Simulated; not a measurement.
System: C5H4N, net charge 0, doublet state. SMILES: [c]1ccccn1
Geometry from a B3LYP-D3(BJ)/def2-TZVP optimisation:
```xyz
10

N     -0.0060     0.0725     1.4160
C      0.0061     0.0542    -1.3325
C      0.0008     1.1569     0.7385
C     -0.0073    -1.1050     0.7644
C     -0.0012    -1.1457    -0.6196
C      0.0073     1.2624    -0.6457
H      0.0109     0.0444    -2.4160
H     -0.0131    -2.0061     1.3651
H     -0.0023    -2.0970    -1.1340
H      0.0129     2.2144    -1.1566
```
Charge 0, spin multiplicity 2.

Wanted: atomisation energy, in kcal/mol. Terms: UHF or UKS for open shells; non-relativistic; dispersion terms only where a functional's name holds one; no spin-orbit coupling; atomisation electronic, to ground-state atoms; six Cartesian d functions in 6-31G* and its kin unless marked 5d. Ab initio and DFT rows: single points at B3LYP-D3(BJ) geometries.

```
species     coefficient  E at B3LYP/6-31G*, Eh  E at wB97M-V/def2-TZVPD, Eh
----------  -----------  ------------------------------  ------------------------------------
[c]1ccccn1           -1                      -247.60579                            -247.59952
C atom               +5                       -37.84628                             -37.84643
H atom               +4                        -0.50027                              -0.49411
N atom               +1                       -54.58449                             -54.59266
```

 1 Eh = 627.5095 kcal/mol.

**Question.** Compute it at each level from the table.

**Answer.** 
- B3LYP/6-31G*: the sum of coefficient times E is 1.78882 Eh, or 1122.50 kcal/mol. Result: 1122.5 kcal/mol.
- wB97M-V/def2-TZVPD: the sum of coefficient times E is 1.79827 Eh, or 1128.43 kcal/mol. Result: 1128.4 kcal/mol.
